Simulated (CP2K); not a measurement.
# revPBE-D3(BJ)/TZV2P-MOLOPT-PBE-GTH (core potential) run of CH7AlSi (SMILES [CH3][AlH][SiH3])

What is the energy change on altering one bond length of CH7AlSi at revPBE-D3(BJ)/TZV2P-MOLOPT-PBE-GTH (core potential)? 

The calculation is run with CP2K 2026.2.

## 1. Starting point

CH7AlSi has 10 atoms, charge 0, and is taken as a singlet. As SMILES, `[CH3][AlH][SiH3]`. The shape is that of a PBE0-D4/def2-TZVP optimisation.

Bond lengths: C1–Al2 1.953 Å, Al2–Si3 2.461 Å, C1–H4 1.096 Å, C1–H5 1.092 Å, C1–H6 1.096 Å, Al2–H7 1.593 Å, Si3–H8 1.494 Å, Si3–H9 1.494 Å, Si3–H10 1.490 Å. Some angles: C1–Al2–Si3 120.6°, C1–Al2–H7 118.9°, Si3–Al2–H7 120.4°, Al2–C1–H4 110.5°, Al2–C1–H5 113.7°, Al2–C1–H6 110.2°, Al2–Si3–H8 110.9°, Al2–Si3–H9 110.7°, Al2–Si3–H10 114.1°, H4–C1–H5 108.0°.

## 2. A single-point energy at revPBE-D3(BJ)/TZV2P-MOLOPT-PBE-GTH (core potential)

mol.inp

```
&GLOBAL
  PROJECT_NAME mol
  RUN_TYPE ENERGY
  PRINT_LEVEL MEDIUM
&END

&FORCE_EVAL
  METHOD QS
  &DFT
    BASIS_SET_FILE_NAME BASIS_MOLOPT_UZH
    POTENTIAL_FILE_NAME POTENTIAL_UZH
    &QS
      METHOD GPW
      EPS_DEFAULT 1.0E-10
    &END
    # real-space grids
    &MGRID
      CUTOFF 400
      REL_CUTOFF 50
      NGRIDS 4
    &END
    &POISSON
      PERIODIC NONE
      POISSON_SOLVER MULTIPOLE
    &END
    # self-consistent field
    &SCF
      SCF_GUESS ATOMIC
      EPS_SCF 1.0E-06
      MAX_SCF 30
      &OT
        MINIMIZER DIIS
        PRECONDITIONER FULL_ALL
      &END
      &OUTER_SCF
        EPS_SCF 1.0E-06
        MAX_SCF 5
      &END
    &END
    &XC
      &XC_FUNCTIONAL
        &PBE
          PARAMETRIZATION REVPBE
        &END
      &END
      &VDW_POTENTIAL
        POTENTIAL_TYPE PAIR_POTENTIAL
        &PAIR_POTENTIAL
          TYPE DFTD3(BJ)
          PARAMETER_FILE_NAME dftd3.dat
          REFERENCE_FUNCTIONAL revPBE
          R_CUTOFF 15
        &END
      &END
    &END
    &PRINT
      &MOMENTS
        PERIODIC F
        REFERENCE COM
        MAX_MOMENT 1
      &END
      &MO_CUBES
        NLUMO 1
        NHOMO -1
        WRITE_CUBE F
      &END
      &HIRSHFELD OFF
      &END
    &END
  &END
  &SUBSYS
    &CELL
      ABC 11.6 11.4 11.3
      PERIODIC NONE
    &END
    &COORD
      UNIT bohr
      C     -2.6992848     1.8277431    -1.4974190
      Al     0.7730870     0.5848702    -1.3623036
      Si     2.1952948    -2.0924937     2.1644923
      H     -3.6078651     1.2458964    -3.2645019
      H     -3.8750724     1.1793781     0.0691640
      H     -2.7174262     3.8985050    -1.4936395
      H      2.6775529     1.3401938    -3.5672360
      H      0.6328693    -4.4363211     2.3451501
      H      1.8901041    -0.7464418     4.6269944
      H      4.8879656    -2.8980840     1.9849683
    &END
    &TOPOLOGY
      &CENTER_COORDINATES
      &END
    &END
    &KIND C
      BASIS_SET TZV2P-MOLOPT-PBE-GTH-q4
      POTENTIAL GTH-PBE-q4
    &END
    &KIND Al
      BASIS_SET TZV2P-MOLOPT-PBE-GTH-q3
      POTENTIAL GTH-PBE-q3
    &END
    &KIND Si
      BASIS_SET TZV2P-MOLOPT-PBE-GTH-q4
      POTENTIAL GTH-PBE-q4
    &END
    &KIND H
      BASIS_SET TZV2P-MOLOPT-PBE-GTH-q1
      POTENTIAL GTH-PBE-q1
    &END
  &END
&END
```

On the command line:

```bash
$ OMP_NUM_THREADS=1 cp2k.psmp mol.inp > mol.out
```

Standard output:

```text
CP2K| version string:                                       CP2K version 2026.2
[...]
 GLOBAL| Method name                                                        CP2K
[...]
 GLOBAL| Run type                                                         ENERGY
[...]
 DFT| Spin restricted Kohn-Sham (RKS) calculation                            RKS
 DFT| Multiplicity                                                             1
[...]
 DFT| Charge                                                                   0
[...]
 FUNCTIONAL| PBE:
[...]
 QS| Method:                                                                 GPW
[...]
 QS| Density cutoff [a.u.]:                                                200.0
[...]
 QS| Relative density cutoff [a.u.]:                                        25.0
[...]
                             - Atoms:                                         10
[...]
                             - Spherical basis functions:                    185
[...]
 Number of electrons:                                                         18
[...]
     1 OT DIIS     0.15E+00    2.2     0.15399333       -13.6188667741 -1.36E+01
[...]
     8 OT DIIS     0.15E+00    2.4     0.00000055       -15.8317189825 -1.34E-09
  *** SCF run converged in     8 steps ***
[...]
  Overlap energy of the core charge distribution:               0.00000088147522
  Self energy of the core charge distribution:                -39.07600983054754
  Core Hamiltonian energy:                                     10.95191367189068
  Hartree energy:                                              18.51174415179439
  Exchange-correlation energy:                                 -6.20477583614407
  Dispersion energy:                                           -0.01459202098806
  Total energy:                                               -15.83171898251939
[...]
                     Mulliken Population Analysis
 #  Atom  Element  Kind  Atomic population                           Net charge
       1     C        1          4.131420                             -0.131420
       2     Al       2          2.643297                              0.356703
       3     Si       3          3.801387                              0.198613
       4     H        4          1.009311                             -0.009311
       5     H        4          1.003198                             -0.003198
       6     H        4          1.010472                             -0.010472
       7     H        4          1.136913                             -0.136913
       8     H        4          1.087726                             -0.087726
       9     H        4          1.088081                             -0.088081
      10     H        4          1.088196                             -0.088196
 # Total charge                             18.000000                 -0.000000
[...]
  Dipole moment [Debye]
    X= -0.8771713E+00 Y=  0.5224970E+00 Z= -0.3794546E+00  Total=      1.0892284
[...]
 HOMO - LUMO gap [eV] :    3.846365
 ENERGY| Total FORCE_EVAL ( QS ) energy [hartree]            -15.831718982519387
[...]
```

It took 95 s on 1 thread of Arm Neoverse V1, shared host; peak memory 1.1 GiB.

## 3. The distorted shape, same level

mol.inp

```
&FORCE_EVAL
  METHOD Quickstep
  &DFT
    BASIS_SET_FILE_NAME BASIS_MOLOPT_UZH
    POTENTIAL_FILE_NAME POTENTIAL_UZH
    CHARGE 0
    MULTIPLICITY 1
    &QS
      METHOD GPW
      EPS_DEFAULT 1.0E-10
    &END
    &MGRID
      CUTOFF 400
      REL_CUTOFF 50
      NGRIDS 4
    &END
    &POISSON
      PERIODIC NONE
      POISSON_SOLVER MULTIPOLE
    &END
    &SCF
      SCF_GUESS ATOMIC
      EPS_SCF 1.0E-06
      MAX_SCF 30
      &OT ON
        MINIMIZER DIIS
        PRECONDITIONER FULL_ALL
      &END
      &OUTER_SCF
        EPS_SCF 1.0E-06
        MAX_SCF 5
      &END
    &END
    &XC
      &XC_FUNCTIONAL
        &PBE
          PARAMETRIZATION REVPBE
        &END
      &END
      &VDW_POTENTIAL
        POTENTIAL_TYPE PAIR_POTENTIAL
        &PAIR_POTENTIAL
          TYPE DFTD3(BJ)
          PARAMETER_FILE_NAME dftd3.dat
          REFERENCE_FUNCTIONAL revPBE
          R_CUTOFF 15
        &END
      &END
    &END
    &PRINT
      &MOMENTS
        PERIODIC F
        REFERENCE COM
        MAX_MOMENT 1
      &END
      &MO_CUBES
        NLUMO 1
        NHOMO -1
        WRITE_CUBE F
      &END
      &HIRSHFELD OFF
      &END
    &END
  &END
  &SUBSYS
    &CELL
      ABC [angstrom] 11.6 11.4 11.7
      PERIODIC NONE
    &END
    &COORD
      C      4.103600     6.809500     4.581725
      Al     5.941100     6.151800     4.653225
      Si     6.693700     4.735000     6.519525
      H      3.622800     6.501600     3.646625
      H      3.481400     6.466400     5.410725
      H      4.094000     7.905300     4.583725
      H      6.948900     6.551500     3.486425
      H      5.866900     3.494700     6.615125
      H      6.483747     5.661001     8.213575
      H      8.118600     4.308700     6.424525
    &END
    &KIND C
      BASIS_SET TZV2P-MOLOPT-PBE-GTH-q4
      POTENTIAL GTH-PBE-q4
    &END
    &KIND Al
      BASIS_SET TZV2P-MOLOPT-PBE-GTH-q3
      POTENTIAL GTH-PBE-q3
    &END
    &KIND Si
      BASIS_SET TZV2P-MOLOPT-PBE-GTH-q4
      POTENTIAL GTH-PBE-q4
    &END
    &KIND H
      BASIS_SET TZV2P-MOLOPT-PBE-GTH-q1
      POTENTIAL GTH-PBE-q1
    &END
  &END
&END

&GLOBAL
  PROJECT mol
  RUN_TYPE ENERGY
  PRINT_LEVEL MEDIUM
&END
```

On the command line:

```bash
$ OMP_NUM_THREADS=1 cp2k.psmp mol.inp > mol.out
```

Standard output, shortened:

```text
CP2K| version string:                                       CP2K version 2026.2
[...]
 GLOBAL| Method name                                                        CP2K
[...]
 GLOBAL| Run type                                                         ENERGY
[...]
 DFT| Spin restricted Kohn-Sham (RKS) calculation                            RKS
 DFT| Multiplicity                                                             1
[...]
 DFT| Charge                                                                   0
[...]
 FUNCTIONAL| PBE:
[...]
 QS| Method:                                                                 GPW
[...]
 QS| Density cutoff [a.u.]:                                                200.0
[...]
 QS| Relative density cutoff [a.u.]:                                        25.0
[...]
                             - Atoms:                                         10
[...]
                             - Spherical basis functions:                    185
[...]
 Number of electrons:                                                         18
[...]
     1 OT DIIS     0.15E+00    2.4     0.16969095       -13.5230169835 -1.35E+01
[...]
     9 OT DIIS     0.15E+00    2.4     0.00000050       -15.8006743546 -1.23E-09
  *** SCF run converged in     9 steps ***
[...]
  Overlap energy of the core charge distribution:               0.00000087398475
  Self energy of the core charge distribution:                -39.07600983054754
  Core Hamiltonian energy:                                     10.78435044234507
  Hartree energy:                                              18.63835628241390
  Exchange-correlation energy:                                 -6.13130682996115
  Dispersion energy:                                           -0.01606529288266
  Total energy:                                               -15.80067435464763
[...]
                     Mulliken Population Analysis
 #  Atom  Element  Kind  Atomic population                           Net charge
       1     C        1          4.131755                             -0.131755
       2     Al       2          2.622403                              0.377597
       3     Si       3          3.802076                              0.197924
[...]
  Dipole moment [Debye]
    X= -0.8470389E+00 Y=  0.2723902E+00 Z= -0.1019676E+01  Total=      1.3532959
[...]
 HOMO - LUMO gap [eV] :    3.729480
 ENERGY| Total FORCE_EVAL ( QS ) energy [hartree]            -15.800674354647631
[...]
```

It took 1.7 min on 1 thread of Arm Neoverse V1, shared host; peak memory 1.2 GiB.

## 4. What came out

At revPBE-D3(BJ)/TZV2P-MOLOPT-PBE-GTH (core potential):

| quantity | value |
| --- | --- |
| first shape: total energy | -15.83172 Eh |
| first shape: dipole moment | 1.09 D |
| first shape: HOMO energy | -6.24 eV |
| first shape: LUMO energy | -2.39 eV |
| first shape: HOMO–LUMO gap | 3.85 eV |
| first shape: dispersion energy | -38.31 kJ/mol |
| distorted shape: total energy | -15.80067 Eh |
| distorted shape: dipole moment | 1.35 D |
| distorted shape: HOMO energy | -6.33 eV |
| distorted shape: LUMO energy | -2.60 eV |
| distorted shape: HOMO–LUMO gap | 3.73 eV |
| distorted shape: dispersion energy | -42.18 kJ/mol |
| energy change with the Si3–H9 bond stretched from 1.494 to 1.942 Å | 0.845 eV |

What this shows: With the Si3–H9 bond stretched from 1.494 to 1.942 Å the energy rises by 0.84 eV (19.5 kcal/mol). The first shape isn't relaxed at this level, so the change isn't measured from a minimum.
